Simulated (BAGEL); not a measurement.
# FCI/STO-3G (density fitting with cc-pvqz-jkfit) run of CF (SMILES [C]F)

What is the vertical doublet–quartet gap of CF at FCI/STO-3G (density fitting with cc-pvqz-jkfit)? 

The calculation is run with BAGEL 1.2.2.

1 further run of the same task is left out (set aside as unsound or not needed).

**1. The molecule**

CF has 2 atoms, charge 0, and is taken as a doublet. As SMILES, `[C]F`. The shape is that of a PBE0-D4/def2-TZVP optimisation.

Bond lengths: C1–F2 1.268 Å.

**2. The energy at FCI/STO-3G (density fitting with cc-pvqz-jkfit)**

calc.json reads:

```json
{ "bagel" : [

{
  "title" : "molecule",
  "basis" : "sto-3g",
  "df_basis" : "cc-pvqz-jkfit",
  "angstrom" : true,
  "geometry" : [
    { "atom" : "C", "xyz" : [    0.000000,    0.000000,    0.003080 ] },
    { "atom" : "F", "xyz" : [    0.000000,    0.000000,    1.271320 ] }
  ]
},
{ "title" : "hf", "charge" : 1 },
{ "title" : "fci", "nstate" : 1, "ncore" : 2, "nspin" : 1 }

]}
```

Command:

```bash
$ BAGEL_NUM_THREADS=1 BAGEL calc.json > calc.out
```

Output:

```text
* using 1 threads per process

  ===============================================================
  ===============================================================

  *** Geometry ***

  { "atom" : "C", "xyz" : [      0.000000,      0.000000,      0.005820 ] },
  { "atom" : "F", "xyz" : [      0.000000,      0.000000,      2.402447 ] },

  Number of auxiliary basis functions:      212

  Since a DF basis is specified, we compute 2- and 3-index integrals:
    o Being stored without compression. Storage requirement is 0.000 GB

  Number of basis functions:       10
  Number of electrons      :       15

    * METHOD: MOLECULE                             0.02

  *** RHF ***

  === Nuclear Repulsion ===
    22.5316733238

      * DIIS with orbital gradients will be used.

  === RHF iteration (sto-3g) ===
      0       -134.99702733          0.03842101           0.00
      1       -135.01699189          0.03137250           0.00
      2       -135.03333057          0.00199132           0.00
      3       -135.03356295          0.00071071           0.00
      4       -135.03359647          0.00013411           0.00
      5       -135.03359749          0.00000608           0.00
      6       -135.03359750          0.00000050           0.00
      7       -135.03359750          0.00000008           0.00
      8       -135.03359750          0.00000000           0.00
    * SCF iteration converged.

    * Permanent dipole moment:
           (   -0.000000,    -0.000000,     0.611620) a.u.

    * METHOD: HF                                   0.03

  ---------------------------
        FCI calculation
  ---------------------------

  Performs exactly the same way as Knowles & Handy 1984 CPL

  o alpha-beta strings
      length:            84
  o size of the space
      determinant space:  1568
      spin-adapted space: 1008

  o single displacement lists (alpha)
      length:           504
  o single displacement lists (beta)
      length:          1120

     guess   0:   closed 11111...             open .....1..

  === FCI iteration ===

      0  0      -135.29374197     1.03e-02      0.00
      1  0      -135.35886792     5.41e-03      0.00
      2  0      -135.37659015     2.19e-03      0.00
      3  0      -135.37926164     9.60e-04      0.00
      4  0      -135.37979550     4.01e-04      0.00
      5  0      -135.37988687     1.56e-04      0.00
      6  0      -135.37989693     4.45e-05      0.00
      7  0      -135.37989804     1.21e-05      0.00
      8  0      -135.37989816     4.64e-06      0.00
      9  0      -135.37989817     2.27e-06      0.00
     10  0      -135.37989817     1.05e-06      0.00
     11  0      -135.37989817     4.53e-07      0.00
     12  0      -135.37989817     1.22e-07      0.00
     13  0      -135.37989817     4.53e-08      0.00
     14  0      -135.37989817     1.27e-08      0.00
     15  0      -135.37989817     3.92e-09      0.00
     16  0      -135.37989817     1.40e-09      0.00
     17  0      -135.37989817     5.06e-10      0.00
     18  0      -135.37989817     1.80e-10      0.00
     19  0 *    -135.37989817     6.02e-11      0.00

     * ci vector, state   0, <S^2> = 0.7500
       22222a..     0.9693989448
       2222.a2.     0.1002142684
       2222.a.2     0.0528872720
       2a22ba2.    -0.0516284879

    * METHOD: FCI                                  0.02

  ===============================================================
```

Wall time 0.2 s (1 thread of Arm Neoverse V1, shared host).

**3. The quartet**

input.json reads:

```json
{ "bagel" : [

{
  "title" : "molecule",
  "basis" : "sto-3g",
  "df_basis" : "cc-pvqz-jkfit",
  "angstrom" : "true",
  "geometry" : [
    { "atom" : "C", "xyz" : [    0.000000,    0.000000,    0.003080 ] },
    { "atom" : "F", "xyz" : [    0.000000,    0.000000,    1.271320 ] }
  ]
},
{
  "title" : "hf",
  "charge" : 1
},
{
  "title" : "fci",
  "nstate" : 1,
  "ncore" : 2,
  "nspin" : 3
}

]}
```

Command:

```bash
$ BAGEL_NUM_THREADS=1 BAGEL input.json > input.out
```

Output:

```text
* using 1 threads per process

  ===============================================================
  ===============================================================

  *** Geometry ***

  { "atom" : "C", "xyz" : [      0.000000,      0.000000,      0.005820 ] },
  { "atom" : "F", "xyz" : [      0.000000,      0.000000,      2.402447 ] },

  Number of auxiliary basis functions:      212

  Since a DF basis is specified, we compute 2- and 3-index integrals:
    o Being stored without compression. Storage requirement is 0.000 GB

  Number of basis functions:       10
  Number of electrons      :       15

    * METHOD: MOLECULE                             0.02

  *** RHF ***

  === Nuclear Repulsion ===
    22.5316733238

      * DIIS with orbital gradients will be used.

  === RHF iteration (sto-3g) ===
      0       -134.99702733          0.03842101           0.00
      1       -135.01699189          0.03137250           0.00
      2       -135.03333057          0.00199132           0.00
      3       -135.03356295          0.00071071           0.00
      4       -135.03359647          0.00013411           0.00
      5       -135.03359749          0.00000608           0.00
      6       -135.03359750          0.00000050           0.00
      7       -135.03359750          0.00000008           0.00
      8       -135.03359750          0.00000000           0.00
    * SCF iteration converged.

    * Permanent dipole moment:
           (   -0.000000,    -0.000000,     0.611620) a.u.

    * METHOD: HF                                   0.03

  ---------------------------
        FCI calculation
  ---------------------------

  Performs exactly the same way as Knowles & Handy 1984 CPL

  o alpha-beta strings
      length:            78
  o size of the space
      determinant space:  560
      spin-adapted space: 504

  o single displacement lists (alpha)
      length:           112
  o single displacement lists (beta)
      length:          1400

     guess   0:   closed 1111....             open ....111.

  === FCI iteration ===

      0  0      -135.19478307     1.52e-02      0.00
      1  0      -135.25269044     7.53e-03      0.00
      2  0      -135.26481160     3.14e-03      0.00
      3  0      -135.26652195     1.14e-03      0.00
      4  0      -135.26676528     3.88e-04      0.00
      5  0      -135.26679764     1.27e-04      0.00
      6  0      -135.26680050     4.03e-05      0.00
      7  0      -135.26680083     1.15e-05      0.00
      8  0      -135.26680085     3.59e-06      0.00
      9  0      -135.26680085     9.70e-07      0.00
     10  0      -135.26680085     2.81e-07      0.00
     11  0      -135.26680085     1.08e-07      0.00
     12  0      -135.26680085     3.67e-08      0.00
     13  0      -135.26680085     1.17e-08      0.00
     14  0      -135.26680085     3.65e-09      0.00
     15  0      -135.26680085     1.00e-09      0.00
     16  0      -135.26680085     2.26e-10      0.00
     17  0 *    -135.26680085     5.81e-11      0.00

     * ci vector, state   0, <S^2> = 3.7500
       2222aaa.     0.9694062946
       2a222aa.    -0.1709329141

    * METHOD: FCI                                  0.01

  ===============================================================
```

Wall time 0.18 s (1 thread of Arm Neoverse V1, shared host).

**4. Results**

At FCI/STO-3G (density fitting with cc-pvqz-jkfit), 2 core orbitals frozen:

| quantity | value |
| --- | --- |
| doublet: total energy | -135.37990 Eh |
| quartet: total energy | -135.26680 Eh |
| vertical energy of the quartet above the doublet | 3.078 eV |

In words: At this shape the quartet lies 3.08 eV (71 kcal/mol) above the doublet. In a minimal basis such a difference can be off by several eV, whatever the method.
